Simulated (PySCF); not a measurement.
## How the method moves the adiabatic energies of losing or gaining an electron of isobutene

Structure: `C=C(C)C` (C4H8).

All levels share the PBE0-D3(BJ)/ma-def2-SVP structures and the GFN2-xTB thermal terms; only the single-point energies (PySCF) change. Values are adiabatic energies of losing or gaining an electron (0 K, eV).

```csv
level,ionisation energy to the radical cation,time
HF/ma-def2-TZVP,7.57,29 s
PBE0-D3(BJ)/6-31G,8.67,22 s
PBE0-D3(BJ)/cc-pVDZ,8.68,45 s
B97-2/ma-def2-TZVP,8.75,7.6 min
PBE0-D3(BJ)/ma-def2-TZVP,8.77,–
PBE0-D3(BJ)/6-311+G**,8.77,80 s
PBE0-D3(BJ)/ma-def2-SVP,8.80,54 s
ωB97X-D3(BJ)/ma-def2-TZVP,8.92,2.3 min
```

Times are wall times for all single points of a level on 1 thread of Arm Neoverse N1, a shared host; the dash marks the run that also made the structures.

Hartree-Fock leaves out electron correlation, so its ionisation energies and electron affinities from energy differences mostly come out too low, often by 1 eV or more, where an electron pair is broken or made.

The spread: 1.35 eV, from 7.57 to 8.92.
